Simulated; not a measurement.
Input file for the program: R-CCSD(T)/aug-cc-pVTZ on HF (SMILES F) with ghost functions.

Input:
```yaml
crystal:
  periodic: [false, false, false]
  atoms:
    - {symbol: F, position_ang: [-0.00194010, -0.04565024, 0.24123662]}
    - {symbol: H, position_ang: [-0.53058077, -0.70195368, -0.14684528]}
basis:
  gaussian:
    orbitals: aug-cc-pVTZ
    ghost_atoms:
      - {symbol: F, position_ang: [-0.14212797, -0.33611991, 2.93754820]}
      - {symbol: H, position_ang: [0.00303350, -0.11431694, 2.04419509]}
magnetization: {spin_polarized: false}
correlation: {method: ccsd_t, electrons: outside_noble_gas}
scf: {lower_state_search: off}
```

The head of its log:

```
WARN dft: RAYON_NUM_THREADS=2 ignored (pool sized by the plan → 2); use --threads N
Functional definition: HF
these checks for a lower state are left out or cut short: stability, starts, cluster_reference, orbital_swaps, neighbouring_geometries, increment
integrals: 0.27 GiB planned
825 factors; integrals over basis functions are off by at most 1.2e-3 eV
mean field: 0.20 GiB planned
mean field evaluation 1: about -2721.8181 eV, gradient 2.5e1 eV
mean field evaluation 2: about -2721.8181 eV, gradient 2.5e1 eV
mean field evaluation 4: about -2722.7833 eV, gradient 1.2e0 eV
mean field evaluation 8: about -2722.7881 eV, gradient 5.4e-5 eV
mean field -2722.78807169 eV, -100.0606160627 hartree, gradient 1.9e-6 eV, S^2 0.000000; 0 other end points of the search recorded, 0 dependent functions left out
1 core orbitals not correlated
reference -2722.78807169 eV, -100.0606160627 hartree; 4, 4 occupied and 133, 133 virtual orbitals, 825 factors
```

Problem. Give the final energy of this run.

Solution. -100.3501 hartree (reference determinant -100.0606, T1 diagnostic 0.010).
